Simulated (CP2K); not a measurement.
**CH3AlO (Al(CO)H3): a first try and a second**

Aim: energy and gradient of CH3AlO (Al(CO)H3) at GFN1-xTB.

The calculation is run with CP2K 2026.2.

4 further runs of the same task are left out: 2 that didn't finish, 2 set aside as unsound or not needed.

## 1. Starting point

The species is CH3AlO (6 atoms), meant as a singlet with charge 0. As SMILES, `[H][Al]([H])([H])<-[C-]#[O+]`. Geometry: a GFN2-xTB relaxation, a rough one for these elements and not checked as a minimum.

Bond lengths: Al1–C2 2.094 Å, C2–O3 1.126 Å, Al1–H4 1.577 Å, Al1–H5 1.545 Å, Al1–H6 1.577 Å. Angles: Al1–C2–O3 141.2°, C2–Al1–H4 78.4°, C2–Al1–H5 133.6°, C2–Al1–H6 78.3°, H4–Al1–H5 118.1°, H4–Al1–H6 119.8°, H5–Al1–H6 118.1°.

## 2. The input as first written

Contents of molecule.xyz:

```xyz
6

Al    -0.199510    -0.012510    -0.765670
C      0.178800     0.454460     1.239830
O      0.582630    -0.003390     2.185370
H      1.364860    -0.193790    -0.688020
H     -0.782320     0.784950    -1.953560
H     -1.144460    -1.029730    -0.017950
```

Contents of molecule.inp:

```
&GLOBAL
 PROJECT molecule
 RUN_TYPE ENERGY_FORCE
 PRINT_LEVEL MEDIUM
&END GLOBAL

&FORCE_EVAL
 METHOD QUICKSTEP
 &DFT
  CHARGE -4
  &QS
   METHOD XTB
   EPS_DEFAULT 1.0E-10
   &XTB
    GFN_TYPE 1
    CHECK_ATOMIC_CHARGES F
   &END XTB
  &END QS
  &POISSON
   PERIODIC NONE
   POISSON_SOLVER ANALYTIC
  &END POISSON
  # SCF settings
  &SCF
   SCF_GUESS ATOMIC
   EPS_SCF 1.0E-07
   MAX_SCF 67
   &DIAGONALIZATION
    ALGORITHM STANDARD
   &END DIAGONALIZATION
   &MIXING
    METHOD BROYDEN_MIXING
    ALPHA 0.4
    NBUFFER 8
   &END MIXING
  &END SCF
  # extra output
  &PRINT
   &MOMENTS
    PERIODIC F
    REFERENCE COM
    MAX_MOMENT 1
   &END MOMENTS
   &MO ON
    ENERGIES T
    OCCUPATION_NUMBERS T
    NDIGITS 6
    &EACH
     QS_SCF 0
    &END EACH
    ADD_LAST NUMERIC
   &END MO
   &HIRSHFELD OFF
   &END HIRSHFELD
  &END PRINT
 &END DFT
 &SUBSYS
  # vacuum box
  &CELL
   ABC 10.5 9.8 12.1
   PERIODIC NONE
  &END CELL
  &TOPOLOGY
   COORD_FILE_NAME molecule.xyz
   COORD_FILE_FORMAT XYZ
   &CENTER_COORDINATES
   &END CENTER_COORDINATES
  &END TOPOLOGY
 &END SUBSYS
 &PRINT
  &FORCES ON
  &END FORCES
 &END PRINT
&END FORCE_EVAL
```

Run with:

```console
OMP_NUM_THREADS=1 cp2k.psmp -i molecule.inp > molecule.out 2>&1
```

The log of the run:

```text
CP2K| version string:                                       CP2K version 2026.2
 CP2K| Input file name                                              molecule.inp

[... 51 lines left out ...]
 xTB| tblite SCC mixer max weight:                                     1.000E+05
[... 142 lines left out ...]
  Step     Update method      Time    Convergence         Total energy    Change
[... 72 lines left out ...]
  Repulsive potential energy:                                   0.09059349301581
[... 1 line left out ...]
  DFTB3 3rd order energy:                                      -0.65801937458110
[... 3 lines left out ...]
  Total energy:                                                -8.85585030771738
[... 5 lines left out ...]
 *  \___/     SCF run NOT converged. To continue the calculation regardless,   *
 *    |             please set the keyword IGNORE_CONVERGENCE_FAILURE.         *
[... 5 lines left out ...]
 ===== Routine Calling Stack =====

            4 scf_env_do_scf
            3 qs_energies
            2 qs_forces
            1 CP2K

Program received signal SIGABRT: Process abort signal.

Backtrace for this error:
#0  0x454c5891f957 in ???
#1  0x454c791d4cac in __pthread_kill_implementation
#2  0x454c7917bfb7 in raise
#3  0x454c79165d37 in abort
#4  0x454c58ff2d83 in ???
#5  0x454c58ff4297 in ???
#6  0x454c59ec99ab in ???
#7  0x454c59ed3c7b in ???
#8  0x454c59d4555b in ???
#9  0x454c58bd4d13 in ???
#10  0x454c589ca0cf in ???
#11  0x454c592a745f in ???
#12  0x454c592a9d0b in ???
#13  0x454c589c0db3 in ???
#14  0x454c589bef13 in ???
#15  0x454c79166573 in __libc_start_call_main
#16  0x454c79166657 in __libc_start_main_impl
#17  0x454c589bf06f in ???
#18  0xffffffffffffffff in ???
```

Run time: 0.57 s. Hardware: 1 thread of Arm Neoverse N1, shared host; peak memory 0.15 GiB.

## 3. Diagnosis

The run stopped without converging.

The telling line is `\___/     SCF run NOT converged. To continue the calculation regardless,`. Cause: the charge typed isn't that of the species meant. To mend it: charge 0 in place of -4.

## 4. Try two

molecule.xyz is that of step 2.

Contents of qs.inp:

```
&GLOBAL
   PROJECT_NAME qs
   RUN_TYPE ENERGY_FORCE
   PRINT_LEVEL MEDIUM
&END GLOBAL

&FORCE_EVAL
   METHOD QUICKSTEP
   &DFT
      &QS
         METHOD XTB
         EPS_DEFAULT 1.0E-10
         &XTB
            GFN_TYPE 1
            CHECK_ATOMIC_CHARGES F
         &END XTB
      &END QS
      &POISSON
         PERIODIC NONE
         POISSON_SOLVER ANALYTIC
      &END POISSON
      &SCF
         SCF_GUESS ATOMIC
         EPS_SCF 1.0E-07
         MAX_SCF 100
         &DIAGONALIZATION
            ALGORITHM STANDARD
         &END DIAGONALIZATION
         &MIXING
            METHOD BROYDEN_MIXING
            ALPHA 0.4
            NBUFFER 8
         &END MIXING
      &END SCF
      ! extra output
      &PRINT
         &MOMENTS
            PERIODIC F
            REFERENCE COM
            MAX_MOMENT 1
         &END MOMENTS
         &MO ON
            ENERGIES T
            OCCUPATION_NUMBERS T
            NDIGITS 6
            &EACH
               QS_SCF 0
            &END EACH
            ADD_LAST NUMERIC
         &END MO
         &HIRSHFELD OFF
         &END HIRSHFELD
      &END PRINT
   &END DFT
   &SUBSYS
      &CELL
         ABC 10.5 9.8 12.1
         PERIODIC NONE
      &END CELL
      &TOPOLOGY
         COORD_FILE_NAME molecule.xyz
         COORD_FILE_FORMAT XYZ
         &CENTER_COORDINATES
         &END CENTER_COORDINATES
      &END TOPOLOGY
   &END SUBSYS
   ! extra output
   &PRINT
      &FORCES ON
      &END FORCES
   &END PRINT
&END FORCE_EVAL
```

Run with:

```console
OMP_NUM_THREADS=1 cp2k.psmp qs.inp > qs.out
```

The log of the run:

```text
CP2K| version string:                                       CP2K version 2026.2
[...]
 GLOBAL| Method name                                                        CP2K
[...]
 GLOBAL| Run type                                                   ENERGY_FORCE
[...]
                             - Atoms:                                          6
[...]
                             - Spherical basis functions:                     23
[...]
 Number of electrons:                                                         16
[...]
     1 NoMix/Diag. 0.40E+00    0.0     1.11203884        -9.4855476479 -9.49E+00
[...]
    64 Broy./Diag. 0.40E+00    0.0     0.00000007        -9.6544253883 -2.86E-08
  *** SCF run converged in    64 steps ***
[...]
 TB_DIPOLE| Moment [Debye]         -0.35257832       1.21715384       0.19539968
 TB_DIPOLE| Derivative [a.u.]       0.00000000       0.00000000       0.00000000
[...]
 ENERGY| Total FORCE_EVAL ( QS ) energy [hartree]             -9.654425396970197
 FORCES| Atomic forces [hartree/bohr]
 FORCES|   Atom     x               y               z               |f|
 FORCES|      1  2.74582160E-03 -7.92891168E-03  4.53764065E-04   8.40315885E-03
 FORCES|      2 -5.75958063E-03  9.87140364E-03 -9.33788066E-03   1.47585024E-02
 FORCES|      3  3.72797297E-03 -3.43454647E-03  9.70176230E-03   1.09461447E-02
 FORCES|      4 -5.68628994E-03 -1.82572263E-03 -3.00452382E-03   6.68538105E-03
 FORCES|      5  1.36775687E-03  2.05083274E-03  7.70544276E-03   8.09014969E-03
 FORCES|      6  3.60431913E-03  1.26694442E-03 -5.51856465E-03   6.71199079E-03
 FORCES| Sum     4.20670443E-17  9.60603125E-17 -5.55111512E-17
 FORCES| Total atomic force                                       1.18653730E-16
[...]
```

Wall time 0.63 s (1 thread of Arm Neoverse N1, shared host); peak memory 0.15 GiB.

## 5. What came out

Level: GFN1-xTB.

| quantity | value |
| --- | --- |
| total energy | -9.65443 Eh |
| dipole moment (from atomic charges alone) | 1.28 D |
| HOMO energy | -12.12 eV |
| dispersion energy | -3.20 kJ/mol |
| largest force on an atom | 0.759 eV/Å |

**Reading.** The dipole comes from point charges on the atoms alone, without atomic dipoles, so it is partial. The largest force is 0.76 eV/Å: the shape isn't a stationary point for this species at this level.
